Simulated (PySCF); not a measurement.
Each radical below is made from `O=C1CCOC1` by taking away one hydrogen atom. Level: UKS B3LYP (IGLO-III on C O, pcH-1 on H) in PySCF, non-relativistic with spin–orbit coupling as a perturbation, on PBE0-D3(BJ)/def2-SVP geometries; isolated species, one conformer each; SCF stability not tested. Other sites of the parent may be missing.

**Question.** Rank the species from most to least stable by electronic energy. The order is also that of the X–H bond strengths in the parent, weakest first, since parent and H atom are common to all (zero-point and thermal terms aside).
A. `O=C1[CH]COC1` [radical], H removed from sp3 C
B. `O=C1C[CH]OC1` [radical], H removed from sp3 C
C. `O=C1[CH]OCC1` [radical], H removed from sp3 C

**Answer.** C (0.0 kcal/mol), A (12.1 kcal/mol), B (15.0 kcal/mol).

**Question.** Give g, the main spin site and the couplings of 0.05 mT or more for each.

**Answer.** The largest splittings at natural abundance are O=C1[CH]OCC1 1.52 mT (1 × 1H); O=C1[CH]COC1 4.57 mT (2 × 1H); O=C1C[CH]OC1 3.50 mT (2 × 1H).

```csv
species,ΔE (kcal/mol),g_iso,largest spin population on,Mulliken population,largest couplings (five at most)
O=C1[CH]OCC1,0.0,2.0050,"carbon bonded to C, O and H",0.60,"1 × 1H (on C, α, 1 bond from the main spin site) 1.52 mT; 2 × 1H (on C, γ, 3 bonds from the main spin site) 0.57 mT; 2 × 1H (on C, γ, 3 bonds from the main spin site) 0.46 mT"
O=C1[CH]COC1,12.1,2.0049,carbon bonded to 2 C and H,0.80,"2 × 1H (on C, β, 2 bonds from the main spin site) 4.57 mT; 1 × 1H (on C, α, 1 bond from the main spin site) 1.80 mT; 2 × 1H (on C, γ, 3 bonds from the main spin site) 0.40 mT"
O=C1C[CH]OC1,15.0,2.0033,"carbon bonded to C, O and H",0.93,"2 × 1H (on C, β, 2 bonds from the main spin site) 3.50 mT; 1 × 1H (on C, α, 1 bond from the main spin site) 1.37 mT; 2 × 1H (on C, γ, 3 bonds from the main spin site) 0.24 mT"
```

In the lowest, O=C1[CH]OCC1, the largest spin population is 0.60; in the highest, O=C1C[CH]OC1, it is 0.93. Couplings are magnitudes for isotopes of over 50 % abundance, averaged over nuclei equivalent by connectivity (but not across a short bond from an atom whose three angles sum to over 350°). Means can hide wide spreads in the frozen geometry: O=C1C[CH]OC1, 2 × 1H from 78 to 118 MHz (mean 98). A main spin site holds 60 % or more of the largest population.

Run times: 3 timed runs behind this (inputs of 11 atoms) took 28 to 38 s of wall time each, on one thread (processor not recorded).
